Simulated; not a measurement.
## How the surface energy of the (111) face of grey tin (α-Sn) moves with the method

No measured value is used here.

```
level (code)     value (J/m²)
---------------  ------------
LDA             0.84
PBE             0.65
PBEsol          0.76
r²SCAN          0.82
HSE06           0.79
```

Computed faces are unreconstructed. PBE: the run warned of electron density left in the vacuum. HSE06: exact exchange on metals is sensitive to the k mesh and can open a false gap. HSE06: the run warned that the count of filled bands differs between k points. Values are at the level's own equilibrium cell; HSE06 at the r²SCAN cell. The HSE06 slab has 6 atoms and the others 12, so small differences between HSE06 and the other levels may not come from the functional alone. The program's density-functional and Hartree–Fock values are scalar-relativistic unless marked +SOC, with PAW data made under PBE.

The program is a quantum-chemistry and plane-wave code.
